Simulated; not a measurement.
Consider the substitution at a C–C bond: `CCCC(C)=O` + `O=CO` → `CCOC=O` + `CC(C)=O`.

Gas-phase electronic energies from the program, PBE0-D4/def2-TZVP geometries. CCSD(T)/CBS is the MP2 limit (def2-TZVPP, def2-QZVPP) plus CCSD(T) − MP2 in def2-TZVPP, frozen cores. This one scheme is used for every species. Functionals use def2-TZVPP. One conformer a species, not always the lowest.

Task: Is it downhill or uphill in electronic energy at CCSD(T)/CBS, and by how much? (Estimate.)

Result: The calculation gave: Uphill: ΔE = +28.1 kJ/mol.

Task: What do these levels give: r2SCAN-D4, PBE0, MP2/def2-TZVPP, SCS-MP2/def2-TZVPP, CCSD/def2-TZVPP, SCS-MP2/def2-QZVPP? (Estimate.)

Result: the program gave: r2SCAN-D4 22.0, PBE0 24.0, MP2/def2-TZVPP 32.9, SCS-MP2/def2-TZVPP 28.1, CCSD/def2-TZVPP 27.5, SCS-MP2/def2-QZVPP 28.3 kJ/mol.

Largest T1 diagnostic among the species: 0.016.

The D4 term adds +5.6 kJ/mol with B3LYP and +3.4 kJ/mol with PBE0; it sums over pairs of atoms, weighted by their polarisabilities, and B3LYP, whose exchange is more repulsive, gets the larger term. In def2-TZVPP, CCSD(T) changes the Hartree–Fock value by +12.6 kJ/mol (the triples alone add +0.3 kJ/mol) and MP2 changes it by +17.8 kJ/mol.

B3LYP here is the variant with VWN-RPA as its local correlation; programs differ in this.

Wall-clock times of runs on species here (5 to 16 atoms): PBE0-D4/def2-TZVPP single point (4 runs), 1.6 to 3.6 s each on 2 to 4 threads, plus one NVIDIA H100 GPU for one of the runs; CCSD(T)/def2-QZVPP single point, 8 min on 2 threads. They ran on various AMD EPYC and Arm Neoverse processors (where recorded). Some hosts and some GPUs were shared, so the times are rough. The program was a development build.
